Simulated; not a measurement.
C4H6F2 (`F[C@@H]1CC[C@@H]1F`). Charge 0, multiplicity 1. The geometry is a stationary point of PBE0-D4/def2-TZVP.

```xyz
12

F    -1.027    0.143   -1.990
C    -0.605    0.449   -0.730
C     0.896    0.451   -0.444
C     0.546   -0.141    0.942
C    -0.792   -0.614    0.361
F    -0.664   -1.880   -0.165
H    -1.077    1.388   -0.424
H     1.426    1.401   -0.495
H     1.400   -0.289   -1.067
H     1.185   -0.933    1.329
H     0.408    0.622    1.709
H    -1.695   -0.596    0.974
```

(1) What is the dipole moment at PBE/def2-TZVPP? (Estimate.)

(2) And with r2SCAN, B3LYP, ωB97M-V? (An estimate is asked.)

(3) Give the Mulliken charges with PBE, r2SCAN, ωB97M-V in def2-TZVPP. (Best estimate.)

Answers

(1) The calculation gave: 2.73 D, with components (0.72, 1.71, 2.01) D in this frame, pointing from negative to positive charge.

(2) Computed: r2SCAN 2.86 D, B3LYP 2.95 D, ωB97M-V 2.94 D.

(3) The program gave:
```csv
atom,PBE,r2SCAN,ωB97M-V
F1,-0.18,-0.23,-0.21
C2,0.15,0.21,0.14
C3,-0.13,-0.07,-0.19
C4,-0.12,-0.08,-0.19
C5,0.09,0.18,0.10
F6,-0.19,-0.23,-0.22
H7,0.03,0.01,0.07
H8,0.07,0.04,0.10
H9,0.08,0.06,0.11
H10,0.08,0.05,0.11
H11,0.06,0.04,0.10
H12,0.06,0.03,0.09
```

B3LYP here is the variant with VWN-RPA as its local correlation; programs differ in this.

Wall times of runs on this molecule (12 atoms): PBE0-D4/def2-TZVPP single point, 1.4 s; wB97M-V/def2-TZVPP single point, 4.8 s; PBE0-D4/def2-TZVP relaxation, 12 s. They ran on 4 threads of AMD EPYC 9R45. The hosts were shared, and the program was a development build.
